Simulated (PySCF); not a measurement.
PySCF job for carbon tetrachloride (CCl4), SMILES ClC(Cl)(Cl)Cl, r2SCAN/def2-TZVP. Coordinates come from a B3LYP-D3(BJ)/def2-SVP optimisation.

```python
import numpy as np
from pyscf import gto, scf, dft, lo
from pyscf.data import radii
from pyscf.prop.polarizability import rks as pol

mol = gto.M(
    atom='''
    Cl    1.03107866    1.03107867   -1.03107866
    C    -0.00000000   -0.00000000   -0.00000000
    Cl   -1.03107867    1.03107866    1.03107867
    Cl   -1.03107866   -1.03107866   -1.03107867
    Cl    1.03107867   -1.03107867    1.03107866
    ''',
    basis='def2-TZVP',
    charge=0,
    spin=0,
    symmetry=True,
    max_memory=1600,
    verbose=4,
)
mf = dft.RKS(mol, xc='r2scan').density_fit(auxbasis='def2-universal-jkfit')
mf.grids.level = 4
mf.conv_tol = 1e-10
mf.max_cycle = 100
mf.kernel()
mf.analyze()

# [left out here: the lines that compute and print the populations, bond orders and multipoles]
```

Output:

```
PySCF version 2.14.0

[INPUT] verbose = 4
[INPUT] num. atoms = 5
[INPUT] num. electrons = 74
[INPUT] charge = 0
[INPUT] spin (= nelec alpha-beta = 2S) = 0
[INPUT] symmetry True subgroup None
[INPUT] Mole.unit = angstrom
[INPUT] Symbol           X                Y                Z      unit          X                Y                Z       unit  Magmom
[INPUT]  1 Cl     1.031078660000   1.031078670000  -1.031078660000 AA    1.948456280284   1.948456299181  -1.948456280284 Bohr   0.0
[INPUT]  2 C      0.000000000000   0.000000000000   0.000000000000 AA    0.000000000000   0.000000000000   0.000000000000 Bohr   0.0
[INPUT]  3 Cl    -1.031078670000   1.031078660000   1.031078670000 AA   -1.948456299181   1.948456280284   1.948456299181 Bohr   0.0
[INPUT]  4 Cl    -1.031078660000  -1.031078660000  -1.031078670000 AA   -1.948456280284  -1.948456280284  -1.948456299181 Bohr   0.0
[INPUT]  5 Cl     1.031078670000  -1.031078670000   1.031078660000 AA    1.948456299181  -1.948456299181   1.948456280284 Bohr   0.0

nuclear repulsion = 435.534783915915
point group symmetry = Td, use subgroup D2
symmetry origin: [0. 0. 0.]
symmetry axis x: [1.00000000e+00 1.61643003e-09 1.01373827e-16]
symmetry axis y: [-1.61643003e-09  1.00000000e+00  3.23286064e-09]
symmetry axis z: [-9.61481343e-17 -3.23286064e-09  1.00000000e+00]
num. orbitals of irrep A = 47
num. orbitals of irrep B1 = 44
num. orbitals of irrep B2 = 44
num. orbitals of irrep B3 = 44
number of shells = 63
number of NR pGTOs = 298
number of NR cGTOs = 179
basis = def2-TZVP
ecp = {}


[settings echo left out]
init E= -1879.30362520131
HOMO (B3) = -0.319730362320303  LUMO (A) = -0.0941250093048573  gap/eV = 6.13903
cycle= 1 E= -1878.73774634948  delta_E= 0.566  |g|= 0.55  |ddm|= 2.03
HOMO (B2) = -0.296641180736614  LUMO (A) = -0.147882348796795  gap/eV = 4.04793
cycle= 2 E= -1878.38260033147  delta_E= 0.355  |g|=  1.4  |ddm|= 1.02
HOMO (B2) = -0.286819983418741  LUMO (A) = -0.0962116369961805  gap/eV = 5.18672
[...]
MO #111 (B1 #28), energy= 1.96172983558766 occ= 0
MO #112 (B2 #28), energy= 1.96172983558766 occ= 0
MO #113 (B3 #28), energy= 1.96172983558767 occ= 0
MO #114 (A #30), energy= 2.06114939603324 occ= 0
MO #115 (A #31), energy= 2.06114939603326 occ= 0
MO #116 (A #32), energy= 2.06286091893143 occ= 0
MO #117 (B1 #29), energy= 2.07415820872074 occ= 0
MO #118 (B2 #29), energy= 2.0741582087207 occ= 0
MO #119 (B3 #29), energy= 2.07415820872071 occ= 0
MO #120 (A #33), energy= 2.07746426048622 occ= 0
MO #121 (B1 #30), energy= 2.08481095666417 occ= 0
MO #122 (B2 #30), energy= 2.08481095666418 occ= 0
MO #123 (B3 #30), energy= 2.08481095666417 occ= 0
MO #124 (B1 #31), energy= 2.17416411107033 occ= 0
MO #125 (B2 #31), energy= 2.17416411107036 occ= 0
MO #126 (B3 #31), energy= 2.17416411107034 occ= 0
MO #127 (B1 #32), energy= 2.19614742788899 occ= 0
MO #128 (B2 #32), energy= 2.19614742788901 occ= 0
MO #129 (B3 #32), energy= 2.196147427889 occ= 0
MO #130 (B1 #33), energy= 2.1964728104593 occ= 0
MO #131 (B2 #33), energy= 2.19647281045931 occ= 0
MO #132 (B3 #33), energy= 2.19647281045929 occ= 0
MO #133 (A #34), energy= 2.24733391120999 occ= 0
MO #134 (A #35), energy= 2.24733391121003 occ= 0
MO #135 (B1 #34), energy= 2.25195516842376 occ= 0
MO #136 (B2 #34), energy= 2.25195516842378 occ= 0
MO #137 (B3 #34), energy= 2.25195516842376 occ= 0
MO #138 (B1 #35), energy= 2.29634909978959 occ= 0
MO #139 (B2 #35), energy= 2.29634909978958 occ= 0
MO #140 (B3 #35), energy= 2.29634909978959 occ= 0
MO #141 (A #36), energy= 2.39392469452916 occ= 0
MO #142 (B1 #36), energy= 2.59409591869718 occ= 0
MO #143 (B2 #36), energy= 2.59409591869721 occ= 0
MO #144 (B3 #36), energy= 2.5940959186972 occ= 0
MO #145 (A #37), energy= 2.81104572901697 occ= 0
MO #146 (A #38), energy= 2.811045729017 occ= 0
MO #147 (A #39), energy= 3.02061063980645 occ= 0
MO #148 (B1 #37), energy= 3.08313764552014 occ= 0
MO #149 (B2 #37), energy= 3.08313764552011 occ= 0
MO #150 (B3 #37), energy= 3.08313764552014 occ= 0
MO #151 (B1 #38), energy= 3.55032907867078 occ= 0
MO #152 (B2 #38), energy= 3.55032907867079 occ= 0
MO #153 (B3 #38), energy= 3.55032907867078 occ= 0
MO #154 (A #40), energy= 3.6386527459272 occ= 0
MO #155 (A #41), energy= 3.6386527459273 occ= 0
MO #156 (B1 #39), energy= 3.67650860404919 occ= 0
MO #157 (B2 #39), energy= 3.67650860404924 occ= 0
MO #158 (B3 #39), energy= 3.67650860404918 occ= 0
MO #159 (B1 #40), energy= 4.08248330720269 occ= 0
MO #160 (B2 #40), energy= 4.0824833072027 occ= 0
MO #161 (B3 #40), energy= 4.08248330720265 occ= 0
MO #162 (A #42), energy= 4.35222884455651 occ= 0
MO #163 (B1 #41), energy= 10.7340839065085 occ= 0
MO #164 (B2 #41), energy= 10.7340839065083 occ= 0
MO #165 (B3 #41), energy= 10.7340839065083 occ= 0
MO #166 (B1 #42), energy= 10.7445304109202 occ= 0
MO #167 (B2 #42), energy= 10.7445304109202 occ= 0
MO #168 (B3 #42), energy= 10.7445304109202 occ= 0
MO #169 (A #43), energy= 10.8261369717109 occ= 0
MO #170 (A #44), energy= 10.826136971711 occ= 0
MO #171 (B1 #43), energy= 11.2380332602536 occ= 0
MO #172 (B2 #43), energy= 11.2380332602535 occ= 0
MO #173 (B3 #43), energy= 11.2380332602535 occ= 0
MO #174 (A #45), energy= 11.3194699112925 occ= 0
MO #175 (A #46), energy= 21.544199942894 occ= 0
MO #176 (B1 #44), energy= 25.1860420929616 occ= 0
MO #177 (B2 #44), energy= 25.1860420929613 occ= 0
MO #178 (B3 #44), energy= 25.1860420929613 occ= 0
MO #179 (A #47), energy= 25.283666919331 occ= 0
 ** Mulliken pop on meta-lowdin orthogonal AOs  **
 ** Mulliken pop  **
pop of  0 Cl 1s           1.99999
pop of  0 Cl 2s           1.99978
pop of  0 Cl 3s           1.89212
pop of  0 Cl 4s           0.00300
pop of  0 Cl 5s           0.00018
pop of  0 Cl 2px          1.99993
pop of  0 Cl 2py          1.99993
pop of  0 Cl 2pz          1.99993
pop of  0 Cl 3px          1.69853
pop of  0 Cl 3py          1.69853
pop of  0 Cl 3pz          1.69853
pop of  0 Cl 4px          0.00316
pop of  0 Cl 4py          0.00316
pop of  0 Cl 4pz          0.00316
pop of  0 Cl 5px          0.00021
pop of  0 Cl 5py          0.00021
pop of  0 Cl 5pz          0.00021
pop of  0 Cl 6px          0.00011
pop of  0 Cl 6py          0.00011
pop of  0 Cl 6pz          0.00011
pop of  0 Cl 3dxy         0.00407
pop of  0 Cl 3dyz         0.00407
pop of  0 Cl 3dz^2        0.00184
pop of  0 Cl 3dxz         0.00407
pop of  0 Cl 3dx2-y2      0.00184
pop of  0 Cl 4dxy         0.00012
pop of  0 Cl 4dyz         0.00012
pop of  0 Cl 4dz^2        0.00030
pop of  0 Cl 4dxz         0.00012
pop of  0 Cl 4dx2-y2      0.00030
pop of  0 Cl 4f-3         0.00016
pop of  0 Cl 4f-2         0.00036
pop of  0 Cl 4f-1         0.00016
pop of  0 Cl 4f+0         0.00015
pop of  0 Cl 4f+1         0.00016
pop of  0 Cl 4f+2         0.00017
pop of  0 Cl 4f+3         0.00016
pop of  1 C 1s            1.99994
pop of  1 C 2s            1.12745
pop of  1 C 3s            0.00627
pop of  1 C 4s            0.00293
pop of  1 C 5s            0.00017
pop of  1 C 2px           0.91190
pop of  1 C 2py           0.91190
pop of  1 C 2pz           0.91190
pop of  1 C 3px           0.00418
pop of  1 C 3py           0.00418
pop of  1 C 3pz           0.00418
pop of  1 C 4px           0.00159
pop of  1 C 4py           0.00159
pop of  1 C 4pz           0.00159
pop of  1 C 3dxy          0.00586
pop of  1 C 3dyz          0.00586
pop of  1 C 3dz^2         0.00624
pop of  1 C 3dxz          0.00586
pop of  1 C 3dx2-y2       0.00624
pop of  1 C 4dxy          0.00001
pop of  1 C 4dyz          0.00001
pop of  1 C 4dz^2         0.00015
pop of  1 C 4dxz          0.00001
pop of  1 C 4dx2-y2       0.00015
pop of  1 C 4f-3          0.00010
pop of  1 C 4f-2          0.00292
pop of  1 C 4f-1          0.00013
pop of  1 C 4f+0          0.00006
pop of  1 C 4f+1          0.00013
pop of  1 C 4f+2          0.00017
pop of  1 C 4f+3          0.00010
pop of  2 Cl 1s           1.99999
pop of  2 Cl 2s           1.99978
pop of  2 Cl 3s           1.89212
pop of  2 Cl 4s           0.00300
pop of  2 Cl 5s           0.00018
pop of  2 Cl 2px          1.99993
pop of  2 Cl 2py          1.99993
pop of  2 Cl 2pz          1.99993
pop of  2 Cl 3px          1.69853
pop of  2 Cl 3py          1.69853
pop of  2 Cl 3pz          1.69853
pop of  2 Cl 4px          0.00316
pop of  2 Cl 4py          0.00316
pop of  2 Cl 4pz          0.00316
pop of  2 Cl 5px          0.00021
pop of  2 Cl 5py          0.00021
pop of  2 Cl 5pz          0.00021
pop of  2 Cl 6px          0.00011
pop of  2 Cl 6py          0.00011
pop of  2 Cl 6pz          0.00011
pop of  2 Cl 3dxy         0.00407
pop of  2 Cl 3dyz         0.00407
pop of  2 Cl 3dz^2        0.00184
pop of  2 Cl 3dxz         0.00407
pop of  2 Cl 3dx2-y2      0.00184
pop of  2 Cl 4dxy         0.00012
pop of  2 Cl 4dyz         0.00012
pop of  2 Cl 4dz^2        0.00030
pop of  2 Cl 4dxz         0.00012
pop of  2 Cl 4dx2-y2      0.00030
pop of  2 Cl 4f-3         0.00016
pop of  2 Cl 4f-2         0.00036
pop of  2 Cl 4f-1         0.00016
pop of  2 Cl 4f+0         0.00015
pop of  2 Cl 4f+1         0.00016
pop of  2 Cl 4f+2         0.00017
pop of  2 Cl 4f+3         0.00016
pop of  3 Cl 1s           1.99999
pop of  3 Cl 2s           1.99978
pop of  3 Cl 3s           1.89212
pop of  3 Cl 4s           0.00300
pop of  3 Cl 5s           0.00018
pop of  3 Cl 2px          1.99993
pop of  3 Cl 2py          1.99993
pop of  3 Cl 2pz          1.99993
pop of  3 Cl 3px          1.69853
pop of  3 Cl 3py          1.69853
pop of  3 Cl 3pz          1.69853
pop of  3 Cl 4px          0.00316
pop of  3 Cl 4py          0.00316
pop of  3 Cl 4pz          0.00316
pop of  3 Cl 5px          0.00021
pop of  3 Cl 5py          0.00021
pop of  3 Cl 5pz          0.00021
pop of  3 Cl 6px          0.00011
pop of  3 Cl 6py          0.00011
pop of  3 Cl 6pz          0.00011
pop of  3 Cl 3dxy         0.00407
pop of  3 Cl 3dyz         0.00407
pop of  3 Cl 3dz^2        0.00184
pop of  3 Cl 3dxz         0.00407
pop of  3 Cl 3dx2-y2      0.00184
pop of  3 Cl 4dxy         0.00012
pop of  3 Cl 4dyz         0.00012
pop of  3 Cl 4dz^2        0.00030
pop of  3 Cl 4dxz         0.00012
pop of  3 Cl 4dx2-y2      0.00030
pop of  3 Cl 4f-3         0.00016
pop of  3 Cl 4f-2         0.00036
pop of  3 Cl 4f-1         0.00016
pop of  3 Cl 4f+0         0.00015
pop of  3 Cl 4f+1         0.00016
pop of  3 Cl 4f+2         0.00017
pop of  3 Cl 4f+3         0.00016
pop of  4 Cl 1s           1.99999
pop of  4 Cl 2s           1.99978
pop of  4 Cl 3s           1.89212
pop of  4 Cl 4s           0.00300
pop of  4 Cl 5s           0.00018
pop of  4 Cl 2px          1.99993
pop of  4 Cl 2py          1.99993
pop of  4 Cl 2pz          1.99993
pop of  4 Cl 3px          1.69853
pop of  4 Cl 3py          1.69853
pop of  4 Cl 3pz          1.69853
pop of  4 Cl 4px          0.00316
pop of  4 Cl 4py          0.00316
pop of  4 Cl 4pz          0.00316
pop of  4 Cl 5px          0.00021
pop of  4 Cl 5py          0.00021
pop of  4 Cl 5pz          0.00021
pop of  4 Cl 6px          0.00011
pop of  4 Cl 6py          0.00011
pop of  4 Cl 6pz          0.00011
pop of  4 Cl 3dxy         0.00407
pop of  4 Cl 3dyz         0.00407
pop of  4 Cl 3dz^2        0.00184
pop of  4 Cl 3dxz         0.00407
pop of  4 Cl 3dx2-y2      0.00184
pop of  4 Cl 4dxy         0.00012
pop of  4 Cl 4dyz         0.00012
pop of  4 Cl 4dz^2        0.00030
pop of  4 Cl 4dxz         0.00012
pop of  4 Cl 4dx2-y2      0.00030
pop of  4 Cl 4f-3         0.00016
pop of  4 Cl 4f-2         0.00036
pop of  4 Cl 4f-1         0.00016
pop of  4 Cl 4f+0         0.00015
pop of  4 Cl 4f+1         0.00016
pop of  4 Cl 4f+2         0.00017
pop of  4 Cl 4f+3         0.00016
 [note: PySCF takes these on meta-Lowdin orbitals]
 ** Mulliken atomic charges  **
charge of    0Cl =     -0.01905
charge of    1C =      0.07621
charge of    2Cl =     -0.01905
charge of    3Cl =     -0.01905
charge of    4Cl =     -0.01905
Dipole moment(X, Y, Z, Debye): -0.00000, -0.00000,  0.00000
Mulliken charges [-0.0411  0.1644 -0.0411 -0.0411 -0.0411] spin [0. 0. 0. 0. 0.]
lowdin charges [ 0.3411 -1.3646  0.3411  0.3411  0.3411] spin [0. 0. 0. 0. 0.]
meta_lowdin charges [-0.0191  0.0762 -0.0191 -0.0191 -0.0191] spin [0. 0. 0. 0. 0.]
IAO charges [-0.0016  0.0062 -0.0016 -0.0016 -0.0016] spin [0. 0. 0. 0. 0.]
bond order Cl1-C2: Mayer 1.116, Wiberg (Lowdin) 1.697
bond order Cl1-Cl3: Mayer 0.041, Wiberg (Lowdin) 0.123
bond order C2-Cl3: Mayer 1.116, Wiberg (Lowdin) 1.697
bond order Cl1-Cl4: Mayer 0.041, Wiberg (Lowdin) 0.123
bond order C2-Cl4: Mayer 1.116, Wiberg (Lowdin) 1.697
bond order Cl3-Cl4: Mayer 0.041, Wiberg (Lowdin) 0.123
bond order Cl1-Cl5: Mayer 0.041, Wiberg (Lowdin) 0.123
bond order C2-Cl5: Mayer 1.116, Wiberg (Lowdin) 1.697
bond order Cl3-Cl5: Mayer 0.041, Wiberg (Lowdin) 0.123
bond order Cl4-Cl5: Mayer 0.041, Wiberg (Lowdin) 0.123
dipole / D [ 0. -0.  0.] traceless quadrupole (Buckingham) / D A [[ 0. -0. -0.]
 [-0. -0. -0.]
 [-0.  0. -0.]]
ESP charges [ 0.0847 -0.3388  0.0847  0.0847  0.0847]
Isotropic polarizability 61.1449240972
Polarizability anisotropy 1.05991671325e-10
```

The run converged.

Cost: roughly 70 core-seconds.
